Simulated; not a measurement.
# CH₇OSi radical: a reaction over two bond lengths, part 2 of 2

Aim: map the energy of the system H₄OSi + CH₃, spin multiplicity 2 over two coordinates, and find its wells, ridges and stiffness.

UKS PBE0-D4/def2-SVP. The steps go on from the part before.

## 5. Point (1.192 Å, 1.969 Å)

The input, input.yaml:

```yaml
crystal:
  periodic: [false, false, false]
  atoms:
    - { symbol: H, position_ang: [0.314636, -1.247363, 0.032648] }
    - { symbol: O, position_ang: [0.77699, -0.042729, -1.454646] }
    - { symbol: Si, position_ang: [0.13291, 1.434675, -0.976896] }
    - { symbol: C, position_ang: [-0.202724, -1.40556, 1.094805] }
    - { symbol: H, position_ang: [0.753318, 2.001097, 0.257213] }
    - { symbol: H, position_ang: [-1.355121, 1.442137, -0.856691] }
    - { symbol: H, position_ang: [0.561967, 2.215954, -2.181272] }
    - { symbol: H, position_ang: [0.325173, -0.773506, 1.82104] }
    - { symbol: H, position_ang: [-1.26528, -1.14734, 0.994586] }
    - { symbol: H, position_ang: [-0.041871, -2.477462, 1.269217] }
magnetization:
  spin_polarized: true
  initial_magnetization: 1
basis:
  gaussian: { orbitals: def2-SVP }
hamiltonian:
  xc: pbe0
  dispersion: d4
output:
  forces: true
relax:
  f_tol: 0.02
  max_steps: 50
  escape_saddle: false
  constraints: [{ distance: [0, 3] }, { distance: [0, 1] }]
```

On the command line:

```bash
$ dft run input.yaml --threads 1 --pin off --max-ram 2560MiB --backend cpu --events-out ev --progress --plain --runs-dir out
```

Output:

```text
Warning: RAYON_NUM_THREADS=1 ignored (pool sized by the plan → 1); use --threads N
The last accepted step is kept in <dir> (removed where the run ends without a failure and the disk answers)
Engine: dft, x86_64-unknown-linux-gnu
Functional definition: PBE0
  parameter a = 0.25
  parameter kappa = 0.804
  parameter beta = 0.06672455060314922
  exchange = (1 - a)*pbe_x(kappa = kappa, mu = beta*pi^2/3) + a*exact_x
  correlation = pbe_c(beta = beta)
863 factors; integrals over basis functions are off by at most 3.3e-4 eV
mean field evaluation 1: about -11054.2055 eV, gradient 4.0e1 eV
mean field evaluation 2: about -11036.0001 eV, gradient 7.5e1 eV
mean field evaluation 4: about -11061.7168 eV, gradient 7.0e0 eV
mean field evaluation 8: about -11061.9659 eV, gradient 9.6e-2 eV
mean field evaluation 16: about -11061.9660 eV, gradient 2.8e-4 eV
mean field evaluation 32: about -11061.9660 eV, gradient 1.0e-6 eV
mean field -11061.96601809 eV, -406.5197530948 hartree, gradient 1.0e-6 eV, S^2 0.754598; 2 other end points of the search recorded, 0 dependent functions left out
the calculation of the forces begins
reference -11061.96604468 eV, -406.5197540721 hartree; 18, 17 occupied and 63, 64 virtual orbitals, 863 factors
relax step   1: F+E_penalty+E_count = -11062.07370794 eV  Δ(F+E_penalty+E_count) = +0.000e0 eV  max|allowed force component| = 3.542e-1 eV/Å  Δτ_max = 0.0000 Å  (107 SCF iters, accepted)
  distance H 0 - C 3 held at 1.192000 Å   reaction = +2.5204e0 eV/Å
  distance H 0 - O 1 held at 1.968999 Å   reaction = +3.5917e-1 eV/Å
these checks for a lower state are left out or cut short: starts, cluster_reference, orbital_swaps, neighbouring_geometries, increment
863 factors; integrals over basis functions are off by at most 3.4e-4 eV
mean field -11062.00197220 eV, -406.5210743843 hartree, gradient 1.2e-5 eV, S^2 0.754432; 0 other end points of the search recorded, 0 dependent functions left out
the calculation of the forces begins
reference -11062.00199902 eV, -406.5210753696 hartree; 18, 17 occupied and 63, 64 virtual orbitals, 863 factors
relax step   2: F+E_penalty+E_count = -11062.10801534 eV  Δ(F+E_penalty+E_count) = -3.431e-2 eV  max|allowed force component| = 1.828e-1 eV/Å  Δτ_max = 0.0950 Å  (41 SCF iters, accepted)
  distance H 0 - C 3 held at 1.192000 Å   reaction = +2.2118e0 eV/Å
  distance H 0 - O 1 held at 1.968999 Å   reaction = +4.1019e-2 eV/Å
these checks for a lower state are left out or cut short: starts, cluster_reference, orbital_swaps, neighbouring_geometries, increment
863 factors; integrals over basis functions are off by at most 3.4e-4 eV
mean field -11062.00331891 eV, -406.5211238749 hartree, gradient 9.8e-6 eV, S^2 0.754450; 0 other end points of the search recorded, 0 dependent functions left out
the calculation of the forces begins
reference -11062.00334572 eV, -406.5211248599 hartree; 18, 17 occupied and 63, 64 virtual orbitals, 863 factors
relax step   3: F+E_penalty+E_count = -11062.10961121 eV  Δ(F+E_penalty+E_count) = -1.596e-3 eV  max|allowed force component| = 5.305e-2 eV/Å  Δτ_max = 0.0204 Å  (44 SCF iters, accepted)
  distance H 0 - C 3 held at 1.192000 Å   reaction = +2.1720e0 eV/Å
  distance H 0 - O 1 held at 1.968999 Å   reaction = +7.4020e-3 eV/Å
these checks for a lower state are left out or cut short: starts, cluster_reference, orbital_swaps, neighbouring_geometries, increment
863 factors; integrals over basis functions are off by at most 3.4e-4 eV
mean field evaluation 64: about -11062.0035 eV, gradient 5.3e-6 eV
mean field -11062.00345307 eV, -406.5211288050 hartree, gradient 5.3e-6 eV, S^2 0.754430; 0 other end points of the search recorded, 0 dependent functions left out
the calculation of the forces begins
reference -11062.00347982 eV, -406.5211297883 hartree; 18, 17 occupied and 63, 64 virtual orbitals, 863 factors
relax step   4: F+E_penalty+E_count = -11062.11000760 eV  Δ(F+E_penalty+E_count) = -3.964e-4 eV  max|allowed force component| = 1.137e-2 eV/Å  Δτ_max = 0.0124 Å  (44 SCF iters, accepted)
  distance H 0 - C 3 held at 1.192000 Å   reaction = +2.1733e0 eV/Å
  distance H 0 - O 1 held at 1.968999 Å   reaction = +6.7392e-3 eV/Å
these checks for a lower state are left out or cut short: starts, cluster_reference, orbital_swaps, neighbouring_geometries, increment
863 factors; integrals over basis functions are off by at most 3.4e-4 eV
mean field -11062.00312522 eV, -406.5211167570 hartree, gradient 9.8e-6 eV, S^2 0.754415; 0 other end points of the search recorded, 0 dependent functions left out
the calculation of the forces begins
reference -11062.00315187 eV, -406.5211177362 hartree; 18, 17 occupied and 63, 64 virtual orbitals, 863 factors
relax step   5: F+E_penalty+E_count = -11062.11035481 eV  Δ(F+E_penalty+E_count) = -3.472e-4 eV  max|allowed force component| = 4.364e-2 eV/Å  Δτ_max = 0.0270 Å  (42 SCF iters, accepted)
  distance H 0 - C 3 held at 1.192000 Å   reaction = +2.1743e0 eV/Å
  distance H 0 - O 1 held at 1.968999 Å   reaction = +8.5703e-3 eV/Å
these checks for a lower state are left out or cut short: starts, cluster_reference, orbital_swaps, neighbouring_geometries, increment
863 factors; integrals over basis functions are off by at most 3.4e-4 eV
mean field -11062.00261322 eV, -406.5210979413 hartree, gradient 9.8e-6 eV, S^2 0.754403; 0 other end points of the search recorded, 0 dependent functions left out
the calculation of the forces begins
reference -11062.00263977 eV, -406.5210989168 hartree; 18, 17 occupied and 63, 64 virtual orbitals, 863 factors
relax step   6: F+E_penalty+E_count = -11062.11049876 eV  Δ(F+E_penalty+E_count) = -1.440e-4 eV  max|allowed force component| = 2.305e-2 eV/Å  Δτ_max = 0.0233 Å  (42 SCF iters, accepted)
  distance H 0 - C 3 held at 1.192000 Å   reaction = +2.1699e0 eV/Å
  distance H 0 - O 1 held at 1.968999 Å   reaction = +5.7317e-3 eV/Å
these checks for a lower state are left out or cut short: starts, cluster_reference, orbital_swaps, neighbouring_geometries, increment
863 factors; integrals over basis functions are off by at most 3.4e-4 eV
mean field -11062.00253101 eV, -406.5210949200 hartree, gradient 1.4e-5 eV, S^2 0.754401; 0 other end points of the search recorded, 0 dependent functions left out
the calculation of the forces begins
reference -11062.00255754 eV, -406.5210958951 hartree; 18, 17 occupied and 63, 64 virtual orbitals, 863 factors
relax step   7: F+E_penalty+E_count = -11062.11051695 eV  Δ(F+E_penalty+E_count) = -1.819e-5 eV  max|allowed force component| = 5.060e-3 eV/Å  Δτ_max = 0.0043 Å  (35 SCF iters, accepted)
  distance H 0 - C 3 held at 1.192000 Å   reaction = +2.1705e0 eV/Å
  distance H 0 - O 1 held at 1.968999 Å   reaction = +5.3562e-3 eV/Å
863 factors; integrals over basis functions are off by at most 3.4e-4 eV
mean field evaluation 96: about -11062.0015 eV, gradient 3.0e-1 eV
mean field -11062.00253101 eV, -406.5210949200 hartree, gradient 1.4e-5 eV, S^2 0.754401; 3 other end points of the search recorded, 0 dependent functions left out
the calculation of the forces begins
reference -11062.00255754 eV, -406.5210958951 hartree; 18, 17 occupied and 63, 64 virtual orbitals, 863 factors
Total energy: -11062.11054349 eV, -406.5250643053 hartree
Atom 0 at     0.344164    -1.304004     0.002937 Å, force    -0.962792    -0.194652     1.931573 eV/Å
Atom 1 at     0.776217    -0.048406    -1.450942 Å, force     0.000493    -0.006667     0.002646 eV/Å
Atom 2 at     0.139618     1.438002    -0.992100 Å, force    -0.002176     0.005060     0.001481 eV/Å
Atom 3 at    -0.185028    -1.412696     1.065484 Å, force     0.962039     0.202650    -1.934096 eV/Å
Atom 4 at     0.757516     1.970264     0.257921 Å, force    -0.000061     0.000034    -0.000947 eV/Å
Atom 5 at    -1.346546     1.413740    -0.856630 Å, force     0.000585     0.000406    -0.000603 eV/Å
Atom 6 at     0.530778     2.294500    -2.158445 Å, force    -0.000363    -0.002343     0.001970 eV/Å
Atom 7 at     0.325867    -0.760949     1.786401 Å, force     0.000589    -0.003224    -0.001721 eV/Å
Atom 8 at    -1.241143    -1.128033     0.969440 Å, force     0.002272    -0.002816    -0.000755 eV/Å
Atom 9 at    -0.101446    -2.462516     1.375938 Å, force    -0.000586     0.001551     0.000453 eV/Å
Dipole moment:    -0.137867     0.225711     0.148305 e Å
```

It took 26 s on 1 thread of Intel Xeon 6975P-C (Granite Rapids), shared host; peak memory 0.22 GiB.

The steps of the relaxation:

```
step  energy from step 1 (eV)  largest force component (eV/Å)
   1                   0.0000                          0.3542
   2                  -0.0343                          0.1828
   3                  -0.0359                          0.0530
   4                  -0.0363                          0.0114
   5                  -0.0366                          0.0436
   6                  -0.0368                          0.0231
   7                  -0.0368                          0.0051
```

Close pairs (by a distance rule), those that changed most:

```
  bond  before (Å)  after (Å)  change (Å)
Si3–H7       1.498      1.499      +0.001
Si3–H6       1.493      1.493      -0.000
Si3–H5       1.493      1.493      -0.000
O2–Si3       1.681      1.681      -0.000
C4–H10       1.098      1.098      +0.000
 C4–H9       1.098      1.098      -0.000
 C4–H8       1.098      1.098      -0.000
 H1–C4       1.192      1.192      +0.000
```

On the map this point reads −8 kJ/mol.

## 6. The map

100 points were computed. Energies in kJ/mol, from a guessed transition structure relaxed with its forming and breaking bonds held:

| distance H1–O2 (bond that breaks) (Å) ↓, distance H1–C4 (bond that forms) (Å) → | 0.963 | 1.059 | 1.192 | 1.343 | 1.507 | 1.682 | 1.867 | 2.059 | 2.258 | 2.463 |
| --- | --- | --- | --- | --- | --- | --- | --- | --- | --- | --- |
| 2.373 | 21 | −16 | −7 | 43 | 114 | 191 | 266 | 327 | 368 | 393 |
| 2.168 | 22 | −16 | −8 | 41 | 110 | 186 | 257 | 315 | 353 | 377 |
| 1.969 | 25 | −14 | −8 | 39 | 105 | 177 | 243 | 294 | 329 | 351 |
| 1.777 | 31 | −11 | −8 | 34 | 95 | 160 | 216 | 258 | 287 | 307 |
| 1.592 | 43 | −3 | −7 | 27 | 77 | 129 | 171 | 201 | 222 | 235 |
| 1.417 | 64 | 9 | −7 | 13 | 47 | 80 | 106 | 124 | 136 | 145 |
| 1.253 | 100 | 31 | −4 | −7 | 5 | 19 | 31 | 40 | 47 | 52 |
| 1.102 | 162 | 72 | 9 | −20 | −31 | −34 | −34 | −31 | −29 | −26 |
| 0.969 | 266 | 150 | 56 | −1 | −33 | −50 | −58 | −61 | −62 | −61 |
| 0.873 | 400 | 261 | 141 | 62 | 15 | −12 | −26 | −32 | −34 | −35 |

The dipole moment (D) at each point:

```csv
"distance H1–O2 (bond that breaks) (Å) ↓, distance H1–C4 (bond that forms) (Å) →",0.963,1.059,1.192,1.343,1.507,1.682,1.867,2.059,2.258,2.463
2.373,1.54,1.54,1.56,1.63,1.77,2.02,2.40,2.73,2.65,2.38
2.168,1.53,1.52,1.52,1.57,1.73,2.01,2.46,2.82,2.78,2.53
1.969,1.49,1.47,1.46,1.51,1.70,2.08,2.63,3.01,3.01,2.77
1.777,1.40,1.38,1.37,1.47,1.76,2.30,2.90,3.26,3.28,3.08
1.592,1.28,1.27,1.31,1.53,1.99,2.65,3.20,3.44,3.36,3.17
1.417,1.19,1.23,1.39,1.76,2.34,2.92,3.23,3.24,3.05,2.82
1.253,1.21,1.32,1.59,2.04,2.53,2.85,2.92,2.82,2.70,2.47
1.102,1.27,1.42,1.72,2.08,2.38,2.51,2.51,2.40,2.29,2.18
0.969,1.23,1.37,1.61,1.85,2.02,2.08,2.08,2.03,1.97,1.91
0.873,1.07,1.19,1.38,1.57,1.70,1.76,1.78,1.76,1.74,1.72
```

The ⟨S²⟩ (ħ²) at each point:

```tsv
distance H1–O2 (bond that breaks) (Å) ↓, distance H1–C4 (bond that forms) (Å) →	0.963	1.059	1.192	1.343	1.507	1.682	1.867	2.059	2.258	2.463
2.373	0.75	0.75	0.75	0.75	0.75	0.76	0.78	0.95	1.20	1.38
2.168	0.75	0.75	0.75	0.75	0.76	0.76	0.80	0.95	1.14	1.30
1.969	0.75	0.75	0.75	0.76	0.76	0.77	0.82	0.93	1.05	1.16
1.777	0.75	0.75	0.76	0.76	0.76	0.78	0.82	0.88	0.92	0.96
1.592	0.75	0.75	0.76	0.76	0.77	0.78	0.80	0.80	0.80	0.78
1.417	0.75	0.76	0.76	0.76	0.77	0.77	0.77	0.76	0.76	0.76
1.253	0.75	0.76	0.76	0.76	0.76	0.76	0.76	0.76	0.75	0.75
1.102	0.75	0.76	0.76	0.76	0.76	0.76	0.75	0.75	0.75	0.75
0.969	0.75	0.75	0.75	0.75	0.75	0.75	0.75	0.75	0.75	0.75
0.873	0.75	0.75	0.75	0.75	0.75	0.75	0.75	0.75	0.75	0.75
```


## 7. Results

What follows sums up all 2 parts.

```
               quantity                                                                               value
           lowest point                                                      (2.258 Å, 0.969 Å), −62 kJ/mol
 highest computed point                                     (0.963 Å, 0.873 Å), 462 kJ/mol above the lowest
      dipole moment (D)  1.07 at (0.963 Å, 0.873 Å) to 3.44 at (2.059 Å, 1.592 Å); 1.97 at the lowest point
              ⟨S²⟩ (ħ²)  0.75 at (0.963 Å, 0.873 Å) to 1.38 at (2.463 Å, 2.373 Å); 0.75 at the lowest point
time for the whole task                                                     36 min on 1 thread, shared host
```

The lowest computed point is at (2.258 Å, 0.969 Å), −62 kJ/mol from a guessed transition structure relaxed with its forming and breaking bonds held. The highest computed point, (0.963 Å, 0.873 Å), lies 462 kJ/mol above the lowest. Two valleys reach the map's edge, at (1.059 Å, 2.373 Å) and at (2.463 Å, 0.969 Å). 
